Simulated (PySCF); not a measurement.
# One shape, several levels: C2H5Si (SMILES C=C[SiH2])

We compute a comparison of 6 runs (UHF/STO-3G, UB3LYP/6-31G*, USVWN5/6-31+G*, UBLYP/6-31G**, UCAM-B3LYP/pcseg-1, UPBE0/def2-SVP) of C2H5Si. 

The results are computed with PySCF 2.14.0.

**1. The molecule**

C2H5Si: 8 atoms, total charge 0, spin state doublet. As SMILES, `C=C[SiH2]`. The shape is that of a PBE0-D4/def2-TZVP optimisation.

Bond lengths: C1–C2 1.338 Å, C2–Si3 1.837 Å, C1–H4 1.086 Å, C1–H5 1.086 Å, C2–H6 1.089 Å, Si3–H7 1.487 Å, Si3–H8 1.487 Å. Angles: C1–C2–Si3 124.1°, C1–C2–H6 118.0°, Si3–C2–H6 117.8°, C2–C1–H4 121.8°, C2–C1–H5 122.0°, C2–Si3–H7 112.1°, C2–Si3–H8 113.3°, H4–C1–H5 116.2°, H7–Si3–H8 112.2°.

**2. Energy and gradient at UHF/STO-3G (run 1)**

Contents of run.py:

```python
import pyscf.grad
from pyscf import gto

mol = gto.Mole()
mol.atom = [
    ('C', (-0.408600, 0.930200, -0.877900)),
    ('C', (-0.357700, 0.348900, 0.326600)),
    ('Si', (0.886400, -0.913500, 0.807600)),
    ('H', (0.266200, 0.644900, -1.679900)),
    ('H', (-1.129000, 1.708400, -1.111700)),
    ('H', (-1.056700, 0.689200, 1.089200)),
    ('H', (1.531500, -1.544100, -0.375100)),
    ('H', (0.360000, -1.921200, 1.765400)),
]
mol.spin = 1
mol.max_memory = 1860
mol.verbose = 4
mol.charge = 0
mol.basis = 'sto-3g'
mol.build()

mf = mol.UHF()
mf.conv_tol = 1e-10
mf.kernel()
if not mf.converged:
    mf = mf.newton().run(mf.mo_coeff, mf.mo_occ)

e_tot = mf.e_tot
print('E(%s) = %.9f' % ('HF', e_tot))
grad = mf.Gradients().kernel()
mf.analyze()
```

Started as:

```console
OMP_NUM_THREADS=1 python run.py
```

Standard output:

```text
PySCF version 2.14.0

[... 112 lines left out ...]
converged SCF energy = -363.231768600914  <S^2> = 1.0617259  2S+1 = 2.2906121
[... 14 lines left out ...]
Nuclear Repulsion Energy =              90.643212275973639
[... 1 line left out ...]
Two-electron Energy =                  229.451931355231523
[... 1 line left out ...]
DFT Exchange-Correlation Energy =      -32.718388747276322
[... 4 lines left out ...]
MO #2   energy= -11.0083406709992  | -10.9880929178596  occ= 1 | 1
[... 2 lines left out ...]
MO #24  energy= 1.01258142506977   | 1.01450502324232   occ= 0 | 0
[... 51 lines left out ...]
Dipole moment(X, Y, Z, Debye):  0.50129,  0.15830,  0.47218
```

It took 0.9 s on 1 thread of Arm Neoverse V2, shared host; peak memory 0.12 GiB.

**3. Energy and gradient at UB3LYP/6-31G(d) (Cartesian functions) (run 2)**

Contents of run.py:

```python
from pyscf import gto, dft

molecule = gto.M(
    atom='''
C     -0.772142     1.757823    -1.658991
C     -0.675955     0.659325     0.617185
Si     1.675053    -1.726265     1.526143
H      0.503045     1.218684    -3.174551
H     -2.133501     3.228408    -2.100809
H     -1.996874     1.302399     2.058290
H      2.894116    -2.917926    -0.708836
H      0.680301    -3.630542     3.336123
''',
    verbose=3,
    max_memory=1860,
    charge=0,
    cart=True,
    unit='bohr',
    basis='6-31g*',
    spin=1,
)

mf = dft.UKS(molecule)
mf.xc = 'b3lyp'
mf.conv_tol = 1e-10
mf.grids.level = 5
mf.kernel()
if not mf.converged:
    mf = mf.newton().run(mf.mo_coeff, mf.mo_occ)

energy = mf.e_tot
print('Final energy', energy)
grad = mf.nuc_grad_method().kernel()
dip = mf.dip_moment()
pop, q = mf.mulliken_pop()
```

Started as:

```console
OMP_NUM_THREADS=1 python run.py
```

Standard output:

```text
WARN: HOMO -0.170179067663199 >= LUMO -0.1701790676632

converged SCF energy = -368.636448069125  <S^2> = 0.76031434  2S+1 = 2.0102879
Final energy -368.636448069125
--------------- UKS gradients ---------------
         x                y                z
0 C     0.0006511696    -0.0037888722     0.0070798636
1 C     0.0014045489     0.0024937765    -0.0066207972
2 Si    -0.0037887080     0.0016286130    -0.0026380147
3 H    -0.0006467277    -0.0002992522     0.0017329867
4 H     0.0010834315    -0.0014277847     0.0012232903
5 H     0.0010945035    -0.0007472310    -0.0012216113
6 H    -0.0001240462     0.0009540537     0.0007295046
7 H     0.0003261312     0.0011863150    -0.0002833763
----------------------------------------------
Dipole moment(X, Y, Z, Debye): -0.49799,  0.54347, -0.32056
 ** Mulliken pop       alpha | beta **
pop of  0  C 1s        0.99586 | 0.99590
pop of  0  C 2s        0.35736 | 0.35113
pop of  0  C 3s        0.30289 | 0.28622
pop of  0  C 2px       0.35197 | 0.29974
pop of  0  C 2py       0.35708 | 0.28587
pop of  0  C 2pz       0.37892 | 0.36654
pop of  0  C 3px       0.20095 | 0.15741
pop of  0  C 3py       0.19804 | 0.15449
pop of  0  C 3pz       0.13149 | 0.12098
pop of  0  C 3dxx     -0.00291 | -0.00312
pop of  0  C 3dxy      0.00283 | 0.00320
pop of  0  C 3dxz      0.00496 | 0.00511
pop of  0  C 3dyy     -0.00350 | -0.00437
pop of  0  C 3dyz      0.00314 | 0.00329
pop of  0  C 3dzz      0.00096 | 0.00250
pop of  1  C 1s        0.99594 | 0.99592
[... 36 lines of this table left out ...]
pop of  4  H 2s        0.15694 | 0.16382
pop of  5  H 1s        0.26406 | 0.26259
pop of  5  H 2s        0.16072 | 0.15784
pop of  6  H 1s        0.25553 | 0.24891
pop of  6  H 2s        0.27557 | 0.27906
pop of  7  H 1s        0.25505 | 0.24853
pop of  7  H 2s        0.27590 | 0.27729
In total            16.00000 | 15.00000
 ** Mulliken atomic charges   ( Nelec_alpha | Nelec_beta ) **
charge of  0C =     -0.30491  (     3.28003      3.02488 )
charge of  1C =     -0.24209  (     3.05942      3.18266 )
charge of  2Si =      0.20635  (     7.33586      6.45778 )
charge of  3H =      0.15191  (     0.41812      0.42997 )
charge of  4H =      0.14977  (     0.41973      0.43050 )
charge of  5H =      0.15480  (     0.42478      0.42042 )
charge of  6H =     -0.05907  (     0.53110      0.52797 )
charge of  7H =     -0.05676  (     0.53095      0.52581 )
```

Wall time 23 s (1 thread of Arm Neoverse V2, shared host); peak memory 0.61 GiB.

Run 3 isn't shown in full; the table further down has it.

**4. Energy and forces at UBLYP/6-31G(d,p) (spherical functions) (run 4)**

Contents of job.py:

```python
# C=C[SiH2]
import pyscf.grad
from pyscf import gto, dft

mol = gto.M(
    atom='''
C     -0.772142     1.757823    -1.658991
C     -0.675955     0.659325     0.617185
Si     1.675053    -1.726265     1.526143
H      0.503045     1.218684    -3.174551
H     -2.133501     3.228408    -2.100809
H     -1.996874     1.302399     2.058290
H      2.894116    -2.917926    -0.708836
H      0.680301    -3.630542     3.336123
''',
    basis='6-31g**',
    verbose=4,
    max_memory=1860,
    unit='bohr',
    charge=0,
    spin=1,
)

mf = dft.UKS(mol)
mf.xc = 'blyp'
mf.conv_tol = 1e-10
mf.grids.level = 5
mf.kernel()
if not mf.converged:
    mf = mf.newton().run(mf.mo_coeff, mf.mo_occ)

energy = mf.e_tot
print('E = %.10f Eh' % energy)
grad = mf.Gradients().kernel()
dip = mf.dip_moment()
pop, q = mf.mulliken_pop()
```

Started as:

```console
OMP_NUM_THREADS=1 python job.py
```

Standard output:

```text
PySCF version 2.14.0

[... 59 lines left out ...]
WARN: HOMO -0.171648377985506 >= LUMO -0.171648377985505
[... 58 lines left out ...]
converged SCF energy = -368.564349145031  <S^2> = 0.75516876  2S+1 = 2.0051621
[... 13 lines left out ...]
Dipole moment(X, Y, Z, Debye): -0.50607,  0.52435, -0.31792
[... 11 lines left out ...]
charge of  7H =     -0.06407  (     0.53554      0.52853 )
```

It took 33 s on 1 thread of Arm Neoverse V2, shared host; peak memory 0.73 GiB.

Run 5 isn't shown in full; the table further down has it.

**5. Energy and gradient at UPBE0/def2-SVP (run 6)**

Contents of calc.py:

```python
import pyscf.grad
from pyscf import gto, dft

mol = gto.M(
    atom=[
    ('C', (-0.408600, 0.930200, -0.877900)),
    ('C', (-0.357700, 0.348900, 0.326600)),
    ('Si', (0.886400, -0.913500, 0.807600)),
    ('H', (0.266200, 0.644900, -1.679900)),
    ('H', (-1.129000, 1.708400, -1.111700)),
    ('H', (-1.056700, 0.689200, 1.089200)),
    ('H', (1.531500, -1.544100, -0.375100)),
    ('H', (0.360000, -1.921200, 1.765400)),
],
    spin=1,
    max_memory=1860,
    basis='def2-svp',
    verbose=3,
)

myscf = dft.UKS(mol, xc='pbe0')
myscf.grids.level = 5
myscf.conv_tol = 1e-10
myscf.kernel()
if not myscf.converged:
    myscf = myscf.newton().run(myscf.mo_coeff, myscf.mo_occ)

energy = myscf.e_tot
print('E(%s) = %.9f' % ('PBE0', energy))
grad = myscf.Gradients().kernel()
dip = myscf.dip_moment()
pop, q = myscf.mulliken_pop()
```

Started as:

```console
OMP_NUM_THREADS=1 python calc.py
```

Standard output:

```text
converged SCF energy = -368.260330502379  <S^2> = 0.76415459  2S+1 = 2.0141048
E(PBE0) = -368.260330502
--------------- UKS gradients ---------------
         x                y                z
0 C     0.0003046496    -0.0014379113     0.0025118695
1 C    -0.0019671854     0.0030468467    -0.0030149447
2 Si    -0.0018244774     0.0005018643    -0.0016795112
3 H    -0.0041485156     0.0015257646     0.0051907197
4 H     0.0045017219    -0.0047800686     0.0014514830
5 H     0.0040222997    -0.0018705668    -0.0045362547
6 H    -0.0014513878     0.0011976766     0.0020256516
7 H     0.0005632289     0.0018160569    -0.0019476256
----------------------------------------------
Dipole moment(X, Y, Z, Debye): -0.39057,  0.48376, -0.28376
 ** Mulliken pop       alpha | beta **
pop of  0 C 1s        0.99312 | 0.99311
pop of  0 C 2s        0.45501 | 0.44621
pop of  0 C 3s        0.13420 | 0.11162
pop of  0 C 2px       0.35198 | 0.29810
pop of  0 C 2py       0.35829 | 0.28558
pop of  0 C 2pz       0.37825 | 0.36488
pop of  0 C 3px       0.17707 | 0.13516
pop of  0 C 3py       0.17602 | 0.13148
pop of  0 C 3pz       0.12288 | 0.11146
pop of  0 C 3dxy      0.00156 | 0.00192
pop of  0 C 3dyz      0.00305 | 0.00328
pop of  0 C 3dz^2     0.00381 | 0.00405
pop of  0 C 3dxz      0.00420 | 0.00442
pop of  0 C 3dx2-y2    0.00080 | 0.00088
pop of  1 C 1s        0.99320 | 0.99320
pop of  1 C 2s        0.45445 | 0.45841
[... 48 lines of this table left out ...]
pop of  6 H 2py       0.00127 | 0.00115
pop of  6 H 2pz       0.00272 | 0.00281
pop of  7 H 1s        0.36237 | 0.35881
pop of  7 H 2s        0.15688 | 0.16824
pop of  7 H 2px       0.00140 | 0.00089
pop of  7 H 2py       0.00220 | 0.00222
pop of  7 H 2pz       0.00246 | 0.00153
In total            16.00000 | 15.00000
 ** Mulliken atomic charges   ( Nelec_alpha | Nelec_beta ) **
charge of  0C =     -0.05239  (     3.16023      2.89216 )
charge of  1C =     -0.26497  (     3.05244      3.21253 )
charge of  2Si =      0.25869  (     7.33329      6.40801 )
charge of  3H =      0.05544  (     0.46579      0.47877 )
charge of  4H =      0.05883  (     0.46445      0.47671 )
charge of  5H =      0.06388  (     0.47067      0.46545 )
charge of  6H =     -0.06247  (     0.52781      0.53466 )
charge of  7H =     -0.05702  (     0.52532      0.53170 )
```

Wall time 28 s (1 thread of Arm Neoverse V2, shared host); peak memory 0.74 GiB.

**6. All runs side by side**

| run | level | Cartesian functions | integration grid | energy (Eh) | dipole moment (D) | HOMO energy (eV) | LUMO energy (eV) | wall time |
| --- | --- | --- | --- | --- | --- | --- | --- | --- |
| 1 | UHF/STO-3G | no | – | -363.231769 | 0.71 | -6.27 | 6.57 | 0.9 s |
| 2 | UB3LYP/6-31G* (Cartesian functions) | yes | 5 | -368.636448 | 0.80 | -5.30 | -2.51 | 23 s |
| 3 | USVWN5/6-31+G* (spherical functions) | no | 5 | -366.685942 | 0.67 | -4.71 | -3.67 | 17 s |
| 4 | UBLYP/6-31G** (spherical functions) | no | 5 | -368.564349 | 0.80 | -4.32 | -3.07 | 33 s |
| 5 | UCAM-B3LYP/pcseg-1 | no | 5 | -368.560917 | 0.67 | -6.88 | -1.44 | 38 s |
| 6 | UPBE0/def2-SVP | no | 5 | -368.260331 | 0.68 | -5.72 | -2.27 | 28 s |

**7. Results**

| quantity | value |
| --- | --- |
| run 6: total energy | -368.26033 Eh |
| run 6: dipole moment | 0.68 D |
| run 6: HOMO energy (highest over α and β) | -5.72 eV |
| run 6: LUMO energy (lowest over α and β) | -2.27 eV |
| run 6: ⟨S²⟩ | 0.764 |
| run 6: largest force on an atom | 0.351 eV/Å |

In words: The dipole moment (its size) runs from 0.67 D (USVWN5/6-31+G*) to 0.80 D (UB3LYP/6-31G*). The two ends differ in method and basis. Totals of different functionals can't be ranked against each other. In run 1 the basis is minimal, so the values are rough. Spin contamination of the reference: run 1 ⟨S²⟩ = 1.06. All runs together took 2.3 min, the longest 38 s.
